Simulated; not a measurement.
Cost and result up the ladder for C5 (5 atoms). Charge 0, multiplicity 1. Geometry: PBE-D4/def2-SVP.

```xyz
5

C     0.531   -1.075    0.657
C     0.200    0.251    0.696
C    -0.331    1.327    0.042
C     0.426   -0.718   -0.710
C    -0.827    0.216   -0.685
```

The program on 4 threads of Arm Neoverse V2 on a shared host. Times are rough, and most runs start from the orbitals of an earlier one. No level here is sound enough to serve as a yardstick. Binding counts from free atoms at the same level (C triplet; other spins of the atoms weren't run), without zero-point energy or a counterpoise term.

Correlated methods freeze 5 core orbitals. Another isomer (singlet) lies 2.57 eV lower at PBE0-D4/def2-TZVP; other spin states weren't run for this one.

Run but left out: BHLYP-D4/def2-TZVP, B2PLYP/def2-TZVP (restricted singlet, unstable in another Hartree–Fock run and untested here).

Correlated methods converge slowly with the basis.

| level | functions | wall time |
| --- | --- | --- |
| PBE-D4/def2-TZVP (with forces) | 155 | 0.95 s |
| PBE0-D4/def2-TZVP | 155 | 1.3 s |
| r2SCAN-D4/def2-TZVP | 155 | 1.8 s |
| CCSD(T)/def2-TZVPP | 155 | 13 s |

Problem. Estimate what each level gives for the binding energy per atom (eV).

Solution. 
```json
{"level": "PBE-D4/def2-TZVP (with forces)", "binding energy per atom (eV)": "5.25", "remarks": "restricted SCF unstable in HF"}
{"level": "PBE0-D4/def2-TZVP", "binding energy per atom (eV)": "4.90", "remarks": "restricted SCF unstable in HF"}
{"level": "r2SCAN-D4/def2-TZVP", "binding energy per atom (eV)": "4.86", "remarks": "restricted SCF unstable in HF"}
{"level": "CCSD(T)/def2-TZVPP", "binding energy per atom (eV)": "4.55", "remarks": "large T1 (0.051), restricted SCF unstable"}
```
